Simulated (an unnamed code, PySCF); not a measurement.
Wanted: the gas-phase enthalpy of formation of C#C[SiH2][SiH2][SiH3] [disilanyl(ethynyl)silane] at 298 K. Reaction (SMILES): C#C[SiH2][SiH2][SiH3] [disilanyl(ethynyl)silane] + C (CH4) + 2 [SiH4] (SiH4) → C#C (C2H2) [acetylene] + C[SiH3] + 2 [SiH3][SiH3]; bond separation energy.

Structures are relaxed separately at B3LYP-D3(BJ)/def2-TZVP in the unnamed code, one conformer each, not searched for the lowest. Valence correlation only, unless marked. Open shells are spin-unrestricted. Spin-orbit coupling is left out. No relativistic terms. CBS marks a two-point X^-3 extrapolation of the correlation energy; Hartree-Fock from the larger set. [CCSD(T)-MP2]/basis is that difference in the basis named. Thermal terms are rigid-rotor harmonic-oscillator values from B3LYP-D3(BJ) frequencies (unnamed code or PySCF) at 298.15 K and 1 atm. 1 Eh = 627.5095 kcal/mol. PBE is always shown; the other two functionals were drawn at random. The atomisation route leaves out scalar relativity and anharmonic zero-point terms, the atoms' spin-orbit terms, and in the frozen-core level the core correlation. Atomic data: G2/97 table in ASE, which holds older values for B and Si.

Tabulated enthalpies of formation of the partners: C#C (C2H2) 54.6 kcal/mol, ATcT 1.112; C (CH4) -17.8 kcal/mol, ATcT 1.112; C[SiH3] -7.0 kcal/mol, G2/97 table; [SiH3][SiH3] 19.1 kcal/mol, G2/97 table; [SiH4] (SiH4) 8.2 kcal/mol, G2/97 table. G2/97 and CRC values are older and not checked against later work.

```tsv
level	computed ΔH of the reaction (kcal/mol)	ΔHf by atomisation and measured atoms (kcal/mol)
PBE/def2-TZVPD (unnamed code)	10.7	76.3
r2SCAN-D4/def2-TZVPD (unnamed code + dftd4)	12.3	71.3
wB97X-V/def2-TZVPD (unnamed code)	11.0	65.6
RI-MP2/CBS(cc-pV(T+d)Z,cc-pV(Q+d)Z)+[CCSD(T)-MP2]/cc-pV(T+d)Z (unnamed code)	11.8	69.8
```

Question: Derive ΔHf from the reaction at each level, and compare how far the levels part by the two routes.

Answer: 
The partners sum to 87.2 kcal/mol (products minus other reactants), so ΔHf = (87.2 - ΔH):
- PBE/def2-TZVPD: 76.5
- r2SCAN-D4/def2-TZVPD: 74.9
- wB97X-V/def2-TZVPD: 76.2
- RI-MP2/CBS(cc-pV(T+d)Z,cc-pV(Q+d)Z)+[CCSD(T)-MP2]/cc-pV(T+d)Z: 75.4
All levels span 1.6 kcal/mol by the reaction and 10.7 by atomisation; without PBE they span 1.3 and 5.7. The target has no sound value in the tables used.
